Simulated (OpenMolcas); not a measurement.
# HNO (nitroxyl): a chain of runs, part 2 of 2

OpenMolcas 26.06. The steps go on from the part before.

**5. A single-point energy at SC-NEVPT2(4,4)/STO-3G (run 4)**

Input file step4.input:

```
&GATEWAY
 BasLib
 $CurrDir
 BasisSet
 N.STO-3G....
 N1 -0.001850 1.846946 0.216125 angstrom
 End of Basis
 BasisSet
 O.STO-3G....
 O2 1.037150 1.931356 0.789785 angstrom
 End of Basis
 BasisSet
 H.STO-3G....
 H3 -0.471600 -0.709980 -0.339350 angstrom
 End of Basis

&SEWARD

&RASSCF
 FileOrb
 $CurrDir/step2.RasOrb
 Spin
 1
 Nactel
 4 0 0
 Inactive
 6
 Ras2
 4
 OrbListing
 Nothing
 OrbAppear
 Compact

&CASPT2
 SC-NEVPT2
 Frozen
 2
```

The basis set STO-3G is read from a file made from the Basis Set Exchange's data (not shown).

Launch:

```
$ export MOLCAS_MEM=1860
$ pymolcas step4.input > step4.log
```

The log of the run, cut to the lines that bear on the results:

```text
--- Start Module: gateway ---
[...]
--- Stop Module: gateway /rc=_RC_ALL_IS_WELL_ ---
[...]
      Basis functions           11
[...]
--- Start Module: rasscf ---
[...]
      Number of active orbitals                  4
[...]
      Spin quantum number                      0.0
[...]
      Active orbitals                            4
[...]
      Number of CSFs                            20
[...]
      Number of root(s) required                 1
[...]
      Convergence after  4 iterations
[...]
      printout of CI-coefficients larger than  0.05 for root  1
      energy=    -128.053923
      conf/sym  1111     Coeff  Weight
             1  2200  -0.73400 0.53876
             6  2020   0.62356 0.38883
            10  udud  -0.05796 0.00336
            14  0202   0.19920 0.03968
            20  0022  -0.16885 0.02851
      Natural orbitals and occupation numbers for root  1
      sym 1:   1.859401   1.161098   0.838901   0.140601
      ************************************************************************************************************************
      *                                                    Final results                                                     *
[...]
::    RASSCF root number  1 Total energy:   -128.05392294
[...]
      Total electronic charge=   16.000000
      Total            charge=   -0.000000
[...]
      Dipole Moment (debye):
      Origin of the operator (angstrom)=    0.5189    1.8074    0.4940
                   X=  2.9290E-01               Y=  3.4039E-02               Z=  1.6291E-01           Total=  3.3688E-01
      Quadrupole Moment (debye*angstrom):
[...]
--- Stop Module: rasscf /rc=_RC_ALL_IS_WELL_ ---
--- Start Module: caspt2 ---
[...]
 ###    WARNING: User changed nr of frozen orbitals.                         ###
 ###############################################################################
[...]
      E2 (Variational):          -0.0658011612
[...]
      E2 (Variational):          -0.0654171068
      Total energy:            -128.1193400517
[...]
      Reference weight:           0.97108
[...]
::    SC-NEVPT2 Root  1     Total energy:   -128.11934005
[...]
--- Stop Module: caspt2 /rc=_RC_ALL_IS_WELL_ ---
[...]
```

Wall time 1.6 s (1 thread of Arm Neoverse V1, shared host); peak memory 0.37 GiB.

**6. A single-point energy at MRCI(4,4)/STO-3G (run 5)**

Input file step5.inp:

```
>>> EXPORT MOLCAS_PRINT=2

&GATEWAY
 BasLib=$CurrDir
 BasisSet
 N.STO-3G....
 N1 -0.001850 1.846946 0.216125 angstrom
 End of Basis
 BasisSet
 O.STO-3G....
 O2 1.037150 1.931356 0.789785 angstrom
 End of Basis
 BasisSet
 H.STO-3G....
 H3 -0.471600 -0.709980 -0.339350 angstrom
 End of Basis

&SEWARD

&RASSCF
 FileOrb=$CurrDir/step2.RasOrb
 Spin=1
 Nactel=4 0 0
 Inactive=6
 Ras2=4
 OrbListing=Nothing
 OrbAppear=Compact

&MOTRA
 LumOrb
 Frozen=2

&GUGA
 Electrons=12
 Spin=1
 Inactive=4
 Active=4
 CIAll=1

&MRCI
 SDCI
```

The basis set STO-3G is read from a file made from the Basis Set Exchange's data (not shown).

Launch:

```
$ export MOLCAS_MEM=1860
$ pymolcas step5.inp > step5.log
```

The log of the run, cut to the lines that bear on the results:

```text
--- Start Module: gateway ---
[...]
--- Stop Module: gateway /rc=_RC_ALL_IS_WELL_ ---
[...]
      Basis functions           11
[...]
      Number of active orbitals                  4
[...]
      Spin quantum number                      0.0
[...]
      Active orbitals                            4
[...]
      Number of CSFs                            20
[...]
      Number of root(s) required                 1
[...]
      Convergence after  4 iterations
[...]
      printout of CI-coefficients larger than  0.05 for root  1
      energy=    -128.053923
      conf/sym  1111     Coeff  Weight
             1  2200  -0.73400 0.53876
             6  2020   0.62356 0.38883
            10  udud  -0.05796 0.00336
            14  0202   0.19920 0.03968
            20  0022  -0.16885 0.02851
      Natural orbitals and occupation numbers for root  1
      sym 1:   1.859401   1.161098   0.838901   0.140601
      ************************************************************************************************************************
      *                                                    Final results                                                     *
[...]
::    RASSCF root number  1 Total energy:   -128.05392294
[...]
      Dipole Moment (debye):
      Origin of the operator (angstrom)=    0.5189    1.8074    0.4940
                   X=  2.9290E-01               Y=  3.4039E-02               Z=  1.6291E-01           Total=  3.3688E-01
      Quadrupole Moment (debye*angstrom):
[...]
      *** WARNING: Default frozen orbitals is overwritten by user input.
      *** Default values:   2
[...]
--- Start Module: guga ---
[...]
--- Stop Module: guga /rc=_RC_ALL_IS_WELL_ ---
--- Start Module: mrci ---
[...]
       (But an ACPF correction will be computed)
       USE THE DEFAULT ACPF G-VALUE GFAC=  0.16666666666666666
[...]
                      CI ENERGY:  -128.13733886
[...]
                ACPF CORRECTION:    -0.00470615
[...]
      Total electronic charge=   16.000000
      Total            charge=   -0.000000
[...]
     ACPF CORRECTION:     -0.00470615
[...]
  CI State   1     Total energy:   -128.13733886     QDav:     -0.00571183     QACPF:     -0.00470615
[...]
--- Stop Module: mrci /rc=_RC_ALL_IS_WELL_ ---
[...]
```

Wall time 2 s (1 thread of Arm Neoverse V1, shared host); peak memory 0.37 GiB.

**7. Results**

The summary covers parts 1 to 2.

```
                                                    quantity                value
                             run 1, UHF/STO-3G: total energy        -128.00771 Eh
                            run 1, UHF/STO-3G: dipole moment               0.27 D
                              run 1, UHF/STO-3G: HOMO energy             -9.06 eV
                              run 1, UHF/STO-3G: LUMO energy              6.96 eV
                            run 1, UHF/STO-3G: HOMO–LUMO gap             16.02 eV
                                     run 1, UHF/STO-3G: ⟨S²⟩                1.376
                     run 2, CASSCF(4,4)/STO-3G: total energy        -128.05392 Eh
   run 2, CASSCF(4,4)/STO-3G: dipole moment (CASSCF density)               0.34 D
                  run 4, SC-NEVPT2(4,4)/STO-3G: total energy        -128.11934 Eh
run 4, SC-NEVPT2(4,4)/STO-3G: dipole moment (CASSCF density)               0.34 D
                       run 5, MRCI(4,4)/STO-3G: total energy        -128.13734 Eh
     run 5, MRCI(4,4)/STO-3G: dipole moment (CASSCF density)               0.34 D
                                   run 3, CASPT2(4,4)/STO-3G  no result (crashed)
```

⟨S²⟩ (run 1, UHF/STO-3G) is 1.38 where a pure singlet has 0.00: the reference is spin-contaminated. 1 of the 5 runs did not end normally.
